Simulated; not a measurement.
Input file:

```yaml
crystal:
  periodic: [false, false, false]
  atoms:
    - {symbol: Al, position_ang: [0.000000, -0.053649, 1.222844]}
    - {symbol: Mg, position_ang: [0.000000, -0.002546, -1.379655]}
    - {symbol: H, position_ang: [0.000000, 1.497516, 0.534066]}
basis:
  gaussian: {orbitals: 6-31G}
correlation: {method: fci, electrons: outside_noble_gas}
```

```sh
$ dft run in.yaml --threads 1 --pin off --events-out ev --progress --plain --max-ram 2393MiB
```

The program prints:

```
552 factors; integrals over basis functions are off by at most 2.1e-7 eV
mean field evaluation 1: about -12027.2469 eV, gradient 5.0e0 eV
mean field evaluation 2: about -12027.2551 eV, gradient 5.1e0 eV
mean field evaluation 4: about -12027.4566 eV, gradient 3.2e-1 eV
mean field evaluation 8: about -12027.4579 eV, gradient 1.9e-4 eV
mean field evaluation 16: about -12027.3469 eV, gradient 3.2e0 eV
mean field evaluation 32: about -12022.8274 eV, gradient 2.5e-6 eV
mean field -12027.45790369 eV, -442.0009254569 hartree, gradient 2.2e-6 eV, S^2 0.000000; 4 other end points of the search recorded, 0 dependent functions left out; unrestricted orbitals would lower it
10 core orbitals not correlated: weight in the atoms' cores, before any rotation towards them, 1.000 or more for the frozen orbitals, at most 0.000 for the correlated occupied ones
reference -12027.45790369 eV, -442.0009254569 hartree; 3, 3 occupied and 15, 15 virtual orbitals, 552 factors
state -12029.84541058 eV, -442.0886647169 hartree
Total energy: -12029.84541058 eV, -442.0886647169 hartree
```

Ran on 1 thread of Intel Xeon Platinum 8488C, shared host: 1.4 s wall, 0.15 GiB peak host memory.
